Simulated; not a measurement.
Results of LDA (PAW) for hcp Co.

Numerical settings: plane-wave cutoff 520 eV, 30×30×16 k mesh (along the axes of the cell as run), Fermi–Dirac smearing of 0.038 eV width, spin-polarised with parallel moments, scalar-relativistic PAW data made under PBE.

Computed at the level's own relaxed cell.

Hill averages of the elastic tensor: K = 271.9 GPa, G = 134.5 GPa. Volume 10.010 Å³/atom, mean atomic mass 58.933 u.

Work out the density, the sound velocities of a polycrystal and the elastic Debye temperature, and Pugh's ratio at this level.

ρ = 1.66054 × 58.933/10.010 = 9.776 g/cm³. v_l = √[(K + 4G/3)/ρ] = 6.794 km/s and v_t = √(G/ρ) = 3.709 km/s. The mean follows from 3/v_m³ = 1/v_l³ + 2/v_t³: v_m = 4.136 km/s. Θ_D = (ħ/k_B) v_m (6π²/V)^(1/3) = 76.38 K Å s/km × 4.136 × 1.8086 Å⁻¹ = 571 K, counting all atoms of the cell. K/G = 2.02, to be set beside Pugh's rough bound of 1.75 between brittle and ductile metals.

The program is a first-principles code.
